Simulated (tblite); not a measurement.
# singlet O2F+ at 3 levels

Wanted: a comparison of 3 runs (IPEA1-xTB, GFN1-xTB, GFN2-xTB) of singlet O2F+. 

The calculation is run with tblite 0.8.0.

10 further runs of the same task are left out: 10 set aside as unsound or not needed.

### Step 1. The system as given

O2F+: 3 atoms, total charge +1, spin state singlet. As SMILES of the parent species, `[O]OF`. The coordinates come from a PBE0-D4/def2-TZVP relaxation. That shape belongs to the parent species and isn't relaxed for this state.

Bond lengths: O1–O2 1.181 Å. A long bond or contact: O2–F3 1.573 Å.

### Step 2. Energy and forces at IPEA1-xTB (run 1)

Input file xtb_job.py:

```python
"""IPEA1-xTB energy and gradient with ASE"""
import json
import numpy as np
from ase import Atom, Atoms
from tblite.ase import TBLite
from ase.units import Debye

mol = Atoms([
    Atom("O", (0.933400, -0.295440, 0.482240)),
    Atom("O", (0.133270, 0.497870, 0.127930)),
    Atom("F", (-1.066650, -0.202430, -0.610160)),
])
start = mol.get_positions()

mol.calc = TBLite(
    method="IPEA1-xTB",
    charge=1,
    accuracy=0.1,
    spin_polarization=1.0,
    verbosity=0,
)
print(f"Potential energy: {mol.get_potential_energy():.6f} eV")
print(f"Dipole: {np.linalg.norm(mol.get_dipole_moment()) / Debye:.4f} D")
print("Charges:", np.round(mol.get_charges(), 4))
print("Forces (eV/angstrom):")
for a, F in zip(mol, mol.get_forces()):
    print(f"{a.symbol:<2} {F[0]:11.6f} {F[1]:11.6f} {F[2]:11.6f}")
json.dump(dict(energy=mol.get_potential_energy(), forces=mol.get_forces().tolist(), dipole=mol.get_dipole_moment().tolist(), charges=mol.get_charges().tolist(),
               symbols=mol.get_chemical_symbols(), start=start.tolist(), final=mol.positions.tolist()), open("results.json", "w"))
```

On the command line:

```bash
$ python xtb_job.py
```

Log:

```text
Potential energy: -381.026404 eV
Dipole: 3.0979 D
Charges: [0.3087 0.6738 0.0175]
Forces (eV/angstrom):
O    -6.447044    6.774560   -2.813013
O     3.067992   -9.001688    0.706605
F     3.379053    2.227127    2.106408
```

Wall time 0.14 s (1 thread of Intel Xeon 6975P-C (Granite Rapids), shared host).

### Step 3. Energy and gradient at GFN1-xTB (run 2)

Input file run.py:

```python
import json
import numpy as np
from tblite.interface import Calculator

symbols = ["O", "O", "F"]
numbers = np.array([8, 8, 9])
positions = np.array([  # bohr
    [1.763870, -0.558301, 0.911302],
    [0.251844, 0.940838, 0.241753],
    [-2.015676, -0.382537, -1.153035],
])

calculator = Calculator("GFN1-xTB", numbers, positions, charge=1, uhf=0)
calculator.set("verbosity", 0)
calculator.set("accuracy", 0.1)
calculator.add("spin-polarization", 1.0)
res = calculator.singlepoint()

print(f"Energy: {res.get('energy') * 27.211386:.8f} eV")
eps = np.atleast_2d(res.get("orbital-energies")) * 27.211386
occ = np.atleast_2d(res.get("orbital-occupations"))
filled = occ.sum(axis=0) if eps.shape[0] == 1 else occ[0]
homo = np.nonzero(filled > 0.5)[0].max()
print("  MO   occupation   energy/eV")
for i in range(max(0, homo - 4), min(eps.shape[1], homo + 5)):
    print(f"{i + 1:4d} {filled[i]:10.4f} {eps[0, i]:12.4f}")
mu = res.get("dipole") * 2.541746
print(f"|mu|: {np.linalg.norm(mu):.4f} D, components " + " ".join(f"{c:.4f}" for c in mu))
q = res.get("charges")
g = res.get("gradient")
print("atom     charge      dE/dx        dE/dy        dE/dz   (Eh/bohr)")
for i, s in enumerate(symbols):
    print(f"{s:<2}{i + 1:<3} {q[i]:9.4f} {g[i, 0]:12.7f} {g[i, 1]:12.7f} {g[i, 2]:12.7f}")
print(f"gradient norm {np.linalg.norm(g):.6f} Eh/bohr")
out = {k: np.asarray(res.get(k)).tolist() for k in ("energy", "gradient", "charges", "dipole", "orbital-energies", "orbital-occupations")}
out.update(symbols=symbols, positions=(positions * 0.529177210903).tolist())
json.dump(out, open("results.json", "w"))
```

On the command line:

```bash
$ python run.py
```

Log:

```text
Energy: -367.69036758 eV
  MO   occupation   energy/eV
   5     1.0000     -32.2052
   6     1.0000     -31.2048
   7     1.0000     -27.1420
   8     1.0000     -27.1294
   9     1.0000     -26.8728
  10     0.0000     -25.0969
  11     0.0000     -22.0307
  12     0.0000      -3.5570
|mu|: 1.1009 D, components 0.8006 0.5639 0.5030
atom     charge      dE/dx        dE/dy        dE/dz   (Eh/bohr)
O 1      0.3370    0.0848973   -0.0930638    0.0366214
O 2      0.4747   -0.0395792    0.1254405   -0.0080970
F 3      0.1883   -0.0453181   -0.0323767   -0.0285244
gradient norm 0.196195 Eh/bohr
```

Run time: 0.12 s. Hardware: 1 thread of Intel Xeon 6975P-C (Granite Rapids), shared host.

### Step 4. Energy and gradient at GFN2-xTB (run 3)

Input file calc.py:

```python
import json
import numpy as np
from tblite.interface import Calculator

symbols = ["O", "O", "F"]
numbers = np.array([8, 8, 9])
positions = np.array([  # bohr
    [1.763870, -0.558301, 0.911302],
    [0.251844, 0.940838, 0.241753],
    [-2.015676, -0.382537, -1.153035],
])

calculator = Calculator("GFN2-xTB", numbers, positions, charge=1, uhf=0)
calculator.set("accuracy", 0.1)
res = calculator.singlepoint()

print(f"Energy: {res.get('energy') * 2625.4996:.8f} kJ/mol")
eps = np.atleast_2d(res.get("orbital-energies")) * 27.211386
occ = np.atleast_2d(res.get("orbital-occupations"))
filled = occ.sum(axis=0) if eps.shape[0] == 1 else occ[0]
homo = np.nonzero(filled > 0.5)[0].max()
print(f"HOMO {eps[0, homo]:.4f} eV")
if homo + 1 < eps.shape[1]:
    print(f"LUMO {eps[0, homo + 1]:.4f} eV, gap {eps[0, homo + 1] - eps[0, homo]:.4f} eV")
mu = res.get("dipole") * 2.541746
print(f"Dipole moment: {np.linalg.norm(mu):.4f} D, components " + " ".join(f"{c:.4f}" for c in mu))
q = res.get("charges")
g = res.get("gradient")
print("atom     charge      dE/dx        dE/dy        dE/dz   (Eh/bohr)")
for i, s in enumerate(symbols):
    print(f"{s:<2}{i + 1:<3} {q[i]:9.4f} {g[i, 0]:12.7f} {g[i, 1]:12.7f} {g[i, 2]:12.7f}")
print(f"gradient norm {np.linalg.norm(g):.6f} Eh/bohr")
out = {k: np.asarray(res.get(k)).tolist() for k in ("energy", "gradient", "charges", "dipole", "orbital-energies", "orbital-occupations")}
out.update(symbols=symbols, positions=(positions * 0.529177210903).tolist())
json.dump(out, open("results.json", "w"))
```

On the command line:

```bash
$ python calc.py
```

Log:

```text
------------------------------------------------------------
  cycle        total energy    energy error   density error
------------------------------------------------------------
      1     -11.84713844851  -1.1858197E+01   2.3832655E-01
      2     -11.43875079747   4.0838765E-01   3.6920223E-01
      3     -11.92906546976  -4.9031467E-01   1.3526473E-01
      4     -11.97516367988  -4.6098210E-02   5.2075188E-02
      5     -11.97527398486  -1.1030499E-04   3.0376266E-02
      6     -11.97574026046  -4.6627560E-04   1.8624883E-02
      7     -11.97692958984  -1.1893294E-03   2.1500416E-03
      8     -11.97692406860   5.5212368E-06   1.9282753E-03
      9     -11.97693438198  -1.0313377E-05   5.9816483E-04
     10     -11.97693540379  -1.0218139E-06   1.1228989E-04
     11     -11.97693542058  -1.6792836E-08   7.9018163E-05
     12     -11.97693543894  -1.8353738E-08   4.8746471E-06
     13     -11.97693543894  -5.4569682E-12   1.8384615E-06
------------------------------------------------------------

 total:                                   0.001 sec
Energy: -31445.43920417 kJ/mol
HOMO -23.6881 eV
LUMO -22.0623 eV, gap 1.6258 eV
Dipole moment: 1.9527 D, components 1.5392 0.7590 0.9315
atom     charge      dE/dx        dE/dy        dE/dz   (Eh/bohr)
O 1      0.3688    0.0737656   -0.0862743    0.0312275
O 2      0.5211   -0.0602307    0.1029338   -0.0219437
F 3      0.1101   -0.0135349   -0.0166595   -0.0092838
gradient norm 0.170620 Eh/bohr
```

It took 0.1 s on 1 thread of Intel Xeon 6975P-C (Granite Rapids), shared host.

### Step 5. Overview of the runs

```
run      level  spin polarization  energy (Eh)  largest force (eV/Å)  wall time
  1  IPEA1-xTB                  1   -14.002462                 9.766     0.14 s
  2   GFN1-xTB                  1   -13.512372                 6.777     0.12 s
  3   GFN2-xTB                  –   -11.976935                 6.236      0.1 s
```

### Step 6. Summary of results

```
                       quantity         value
            run 3: total energy  -11.97694 Eh
             run 3: HOMO energy     -23.69 eV
             run 3: LUMO energy     -22.06 eV
           run 3: HOMO–LUMO gap       1.63 eV
run 3: largest force on an atom    6.236 eV/Å
```

**Reading.** Force-field and semi-empirical energies have zeros of their own, so their totals don't compare. All runs together took 0.36 s, the longest 0.14 s.
